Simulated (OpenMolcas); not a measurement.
**AlH2S (SMILES [AlH][SH]), step by step**

We compute the energy (ROHF/STO-3G), then the energy (CASSCF(3,3)/STO-3G), then the energy (CASPT2(3,3)/STO-3G), then the energy (SC-NEVPT2(3,3)/STO-3G), then a single-point energy (MRCI(3,3)/STO-3G) of AlH2S. 

Program for the calculation: OpenMolcas 26.06.

1 further run of the same task is left out (set aside as unsound or not needed).

## (1) The system as given

AlH2S: 4 atoms, total charge 0, spin state doublet. As SMILES, `[AlH][SH]`. The S2–H4 distance was set to 1.661 Å, away from the relaxed value.

Bond lengths: Al1–S2 2.218 Å, Al1–H3 1.573 Å. Angles: S2–Al1–H3 118.4°. A long bond or contact: S2–H4 1.661 Å.

## (2) A single-point energy at ROHF/STO-3G (run 1)

The input, step1.input:

```
* AlH2S Hartree-Fock
&GATEWAY
BASLIB=$CurrDir
COORD
4
angstrom
Al       0.294939      -1.170029      -0.178214
S        1.203579       0.845561      -0.000184
H       -0.506321      -1.739729       1.049526
H       -0.168730       1.607180      -0.544510
BASIS=STO-3G
GROUP=NoSym
&SEWARD
&SCF
UHF
SPIN=2
SCRAMBLE=0.25
PRORBITALS=1 1
&RASSCF
FILEORB=$Project.UnaOrb
SPIN=2
NACTEL=1 0 0
INACTIVE=15
RAS2=1
OUTORBITALS=Canonical
ORBLISTING=Nothing
```

The basis set STO-3G is read from a file made from the Basis Set Exchange's data (not shown).

Launch:

```bash
$ export MOLCAS_MEM=1860
$ pymolcas step1.input > step1.log
```

Log:

```text
--- Start Module: gateway ---
[...]
--- Stop Module: gateway /rc=_RC_ALL_IS_WELL_ ---
[...]
      Basis functions           20
[...]
--- Start Module: scf ---
[...]
       Convergence after  19 Iterations
[...]
::    Total SCF energy                               -633.2525025138
[...]
      Total spin, S                                     0.5049106475
[...]
--- Stop Module: scf /rc=_RC_ALL_IS_WELL_ ---
--- Start Module: rasscf ---
[...]
      Number of active orbitals                  1
[...]
      Spin quantum number                      0.5
[...]
      Active orbitals                            1
[...]
      Number of CSFs                             1
[...]
      Number of root(s) required                 1
[...]
      Convergence after  9 iterations
[...]
      printout of CI-coefficients larger than  0.05 for root  1
      energy=    -633.251064
      conf/sym  1     Coeff  Weight
             1  u   1.00000 1.00000
      Natural orbitals and occupation numbers for root  1
      sym 1:   1.000000
      ************************************************************************************************************************
      *                                                    Final results                                                     *
[...]
::    RASSCF root number  1 Total energy:   -633.25106383
[...]
      Total electronic charge=   31.000000
      Total            charge=   -0.000000
[...]
      Dipole Moment (debye):
      Origin of the operator (angstrom)=    0.7505   -0.0766   -0.0706
                   X= -5.9033E-01               Y= -2.3437E+00               Z= -1.4221E+00           Total=  2.8043E+00
      Quadrupole Moment (debye*angstrom):
[...]
--- Stop Module: rasscf /rc=_RC_ALL_IS_WELL_ ---
[...]
```

It took 2.6 s on 1 thread of Arm Neoverse V1, shared host; peak memory 0.37 GiB.

## (3) A single-point energy at CASSCF(3,3)/STO-3G (run 2)

The input, step2.inp:

```
&gateway
  baslib
  $CurrDir
  coord
  4
  angstrom
  Al       0.294939      -1.170029      -0.178214
  S        1.203579       0.845561      -0.000184
  H       -0.506321      -1.739729       1.049526
  H       -0.168730       1.607180      -0.544510
  basis
  STO-3G
  group
  NoSym

&seward

&rasscf
  fileorb
  $CurrDir/step1.RasOrb
  spin
  2
  nactel
  3 0 0
  inactive
  14
  ras2
  3
  orblisting
  Nothing
```

The basis set STO-3G is read from a file made from the Basis Set Exchange's data (not shown).

Launch:

```bash
$ export MOLCAS_MEM=1860
$ pymolcas step2.inp > step2.log
```

Log:

```text
--- Start Module: gateway ---
[...]
--- Stop Module: gateway /rc=_RC_ALL_IS_WELL_ ---
--- Start Module: seward ---
[...]
      Basis functions           20
--- Stop Module: seward /rc=_RC_ALL_IS_WELL_ ---
--- Start Module: rasscf ---
[...]
      Number of active orbitals                  3
[...]
      Spin quantum number                      0.5
[...]
      Active orbitals                            3
[...]
      Number of CSFs                             8
[...]
      Number of root(s) required                 1
[...]
      Convergence after 14 iterations
[...]
      printout of CI-coefficients larger than  0.05 for root  1
      energy=    -633.255189
      conf/sym  111     Coeff  Weight
             1  2u0   0.99730 0.99460
             7  u02   0.05863 0.00344
      Natural orbitals and occupation numbers for root  1
      sym 1:   1.992645   0.996570   0.010785
      ************************************************************************************************************************
      *                                                    Final results                                                     *
[...]
::    RASSCF root number  1 Total energy:   -633.25518935
[...]
      Total electronic charge=   31.000000
      Total            charge=   -0.000000
[...]
      Dipole Moment (debye):
      Origin of the operator (angstrom)=    0.7505   -0.0766   -0.0706
                   X= -5.8969E-01               Y= -2.3133E+00               Z= -1.3928E+00           Total=  2.7639E+00
      Quadrupole Moment (debye*angstrom):
[...]
--- Stop Module: rasscf /rc=_RC_ALL_IS_WELL_ ---
[...]
```

Run time: 1.9 s. Hardware: 1 thread of Arm Neoverse V1, shared host; peak memory 0.37 GiB.

## (4) The energy at CASPT2(3,3)/STO-3G (run 3)

The input, step3.inp:

```
* AlH2S CASPT2
&GATEWAY
BASLIB=$CurrDir
COORD
4
angstrom
Al       0.294939      -1.170029      -0.178214
S        1.203579       0.845561      -0.000184
H       -0.506321      -1.739729       1.049526
H       -0.168730       1.607180      -0.544510
BASIS=STO-3G
GROUP=NoSym
&SEWARD
&RASSCF
FILEORB=$CurrDir/step2.RasOrb
SPIN=2
NACTEL=3 0 0
INACTIVE=14
RAS2=3
ORBLISTING=Nothing
&CASPT2
IMAGINARY=0.1
FROZEN=10
```

The basis set STO-3G is read from a file made from the Basis Set Exchange's data (not shown).

Launch:

```bash
$ export MOLCAS_MEM=1860
$ pymolcas step3.inp > step3.log
```

Log:

```text
--- Start Module: gateway ---
[...]
--- Stop Module: gateway /rc=_RC_ALL_IS_WELL_ ---
[...]
      Basis functions           20
[...]
--- Start Module: rasscf ---
[...]
      Number of active orbitals                  3
[...]
      Spin quantum number                      0.5
[...]
      Active orbitals                            3
[...]
      Number of CSFs                             8
[...]
      Number of root(s) required                 1
[...]
      Convergence after  4 iterations
[...]
      printout of CI-coefficients larger than  0.05 for root  1
      energy=    -633.255189
      conf/sym  111     Coeff  Weight
             1  2u0   0.99730 0.99460
             7  u02   0.05863 0.00344
      Natural orbitals and occupation numbers for root  1
      sym 1:   1.992645   0.996570   0.010785
      ************************************************************************************************************************
      *                                                    Final results                                                     *
[...]
::    RASSCF root number  1 Total energy:   -633.25518935
[...]
      Total electronic charge=   31.000000
      Total            charge=   -0.000000
[...]
      Dipole Moment (debye):
      Origin of the operator (angstrom)=    0.7505   -0.0766   -0.0706
                   X= -5.8969E-01               Y= -2.3133E+00               Z= -1.3928E+00           Total=  2.7639E+00
      Quadrupole Moment (debye*angstrom):
[...]
--- Stop Module: rasscf /rc=_RC_ALL_IS_WELL_ ---
--- Start Module: caspt2 ---
[...]
 ###    WARNING: User changed nr of frozen orbitals.                         ###
 ###############################################################################
[...]
      E2 (Variational):          -0.0495596722
      Total energy:            -633.3047490269
[...]
      Reference weight:           0.96922
[...]
::    CASPT2 Root  1     Total energy:   -633.30474903
[...]
--- Stop Module: caspt2 /rc=_RC_ALL_IS_WELL_ ---
[...]
```

It took 1.8 s on 1 thread of Arm Neoverse V1, shared host; peak memory 0.37 GiB.

## (5) The energy at SC-NEVPT2(3,3)/STO-3G (run 4)

The input, step4.input:

```
&gateway
baslib
$CurrDir
coord
4
angstrom
Al       0.294939      -1.170029      -0.178214
S        1.203579       0.845561      -0.000184
H       -0.506321      -1.739729       1.049526
H       -0.168730       1.607180      -0.544510
basis
STO-3G
group
NoSym
&seward
&rasscf
fileorb
$CurrDir/step2.RasOrb
spin
2
nactel
3 0 0
inactive
14
ras2
3
orblisting
Nothing
&caspt2
sc-nevpt2
frozen
10
```

The basis set STO-3G is read from a file made from the Basis Set Exchange's data (not shown).

Launch:

```bash
$ export MOLCAS_MEM=1860
$ pymolcas step4.input > step4.log
```

Log:

```text
--- Start Module: gateway ---
[...]
--- Stop Module: gateway /rc=_RC_ALL_IS_WELL_ ---
[...]
      Basis functions           20
[...]
--- Start Module: rasscf ---
[...]
      Number of active orbitals                  3
[...]
      Spin quantum number                      0.5
[...]
      Active orbitals                            3
[...]
      Number of CSFs                             8
[...]
      Number of root(s) required                 1
[...]
      Convergence after  4 iterations
[...]
      printout of CI-coefficients larger than  0.05 for root  1
      energy=    -633.255189
      conf/sym  111     Coeff  Weight
             1  2u0   0.99730 0.99460
             7  u02   0.05863 0.00344
      Natural orbitals and occupation numbers for root  1
      sym 1:   1.992645   0.996570   0.010785
      ************************************************************************************************************************
      *                                                    Final results                                                     *
[...]
::    RASSCF root number  1 Total energy:   -633.25518935
[...]
      Total electronic charge=   31.000000
      Total            charge=   -0.000000
[...]
      Dipole Moment (debye):
      Origin of the operator (angstrom)=    0.7505   -0.0766   -0.0706
                   X= -5.8969E-01               Y= -2.3133E+00               Z= -1.3928E+00           Total=  2.7639E+00
      Quadrupole Moment (debye*angstrom):
[...]
--- Stop Module: rasscf /rc=_RC_ALL_IS_WELL_ ---
--- Start Module: caspt2 ---
[...]
 ###    WARNING: User changed nr of frozen orbitals.                         ###
 ###############################################################################
[...]
      E2 (Variational):          -0.0497827872
[...]
      E2 (Variational):          -0.0496369770
      Total energy:            -633.3048263316
[...]
      Reference weight:           0.96873
[...]
::    SC-NEVPT2 Root  1     Total energy:   -633.30482633
[...]
--- Stop Module: caspt2 /rc=_RC_ALL_IS_WELL_ ---
[...]
```

Wall time 1.8 s (1 thread of Arm Neoverse V1, shared host); peak memory 0.37 GiB.

## (6) A single-point energy at MRCI(3,3)/STO-3G (run 5)

The input, step5.inp:

```
* AlH2S MRCI

&GATEWAY
  BasLib = $CurrDir
  Coord
  4
  angstrom
  Al       0.294939      -1.170029      -0.178214
  S        1.203579       0.845561      -0.000184
  H       -0.506321      -1.739729       1.049526
  H       -0.168730       1.607180      -0.544510
  Basis = STO-3G
  Group = NoSym

&SEWARD

&RASSCF
  FileOrb = $CurrDir/step2.RasOrb
  Spin = 2
  Nactel = 3 0 0
  Inactive = 14
  Ras2 = 3
  OrbListing = Nothing

&MOTRA
  LumOrb
  Frozen = 10

&GUGA
  Electrons = 11
  Spin = 2
  Inactive = 4
  Active = 3
  CIAll = 1

&MRCI
  SDCI
```

The basis set STO-3G is read from a file made from the Basis Set Exchange's data (not shown).

Launch:

```bash
$ export MOLCAS_MEM=1860
$ pymolcas step5.inp > step5.log
```

Log:

```text
--- Start Module: gateway ---
[...]
--- Stop Module: gateway /rc=_RC_ALL_IS_WELL_ ---
[...]
      Basis functions           20
[...]
      Number of active orbitals                  3
[...]
      Spin quantum number                      0.5
[...]
      Active orbitals                            3
[...]
      Number of CSFs                             8
[...]
      Number of root(s) required                 1
[...]
      Convergence after  4 iterations
[...]
      printout of CI-coefficients larger than  0.05 for root  1
      energy=    -633.255189
      conf/sym  111     Coeff  Weight
             1  2u0   0.99730 0.99460
             7  u02   0.05863 0.00344
      Natural orbitals and occupation numbers for root  1
      sym 1:   1.992645   0.996570   0.010785
      ************************************************************************************************************************
      *                                                    Final results                                                     *
[...]
::    RASSCF root number  1 Total energy:   -633.25518935
[...]
      Dipole Moment (debye):
      Origin of the operator (angstrom)=    0.7505   -0.0766   -0.0706
                   X= -5.8969E-01               Y= -2.3133E+00               Z= -1.3928E+00           Total=  2.7639E+00
      Quadrupole Moment (debye*angstrom):
[...]
      *** WARNING: Default frozen orbitals is overwritten by user input.
      *** Default values:   7
[...]
--- Start Module: guga ---
[...]
--- Stop Module: guga /rc=_RC_ALL_IS_WELL_ ---
--- Start Module: mrci ---
[...]
       (But an ACPF correction will be computed)
       USE THE DEFAULT ACPF G-VALUE GFAC=  0.18181818181818182
[...]
                      CI ENERGY:  -633.32722729
[...]
                ACPF CORRECTION:    -0.00427646
[...]
      Total electronic charge=   31.000000
      Total            charge=   -0.000000
[...]
     ACPF CORRECTION:     -0.00427646
[...]
  CI State   1     Total energy:   -633.32722729     QDav:     -0.00529666     QACPF:     -0.00427646
[...]
--- Stop Module: mrci /rc=_RC_ALL_IS_WELL_ ---
[...]
```

It took 2 s on 1 thread of Arm Neoverse V1, shared host; peak memory 0.37 GiB.

## (7) Results

| quantity | value |
| --- | --- |
| run 1, ROHF/STO-3G: total energy | -633.25106 Eh |
| run 1, ROHF/STO-3G: dipole moment | 2.80 D |
| run 2, CASSCF(3,3)/STO-3G | no result (a known fault or a wrong state: its values are left out) |
| run 3, CASPT2(3,3)/STO-3G | no result (a known fault or a wrong state: its values are left out) |
| run 4, SC-NEVPT2(3,3)/STO-3G | no result (a known fault or a wrong state: its values are left out) |
| run 5, MRCI(3,3)/STO-3G | no result (a known fault or a wrong state: its values are left out) |

**Reading.** Mulliken charges (run 1, ROHF/STO-3G) run from -0.29 on H3 to +0.61 on Al1; they depend strongly on the basis. 4 of the 5 runs ended normally but are set aside, since settings or state are in doubt.
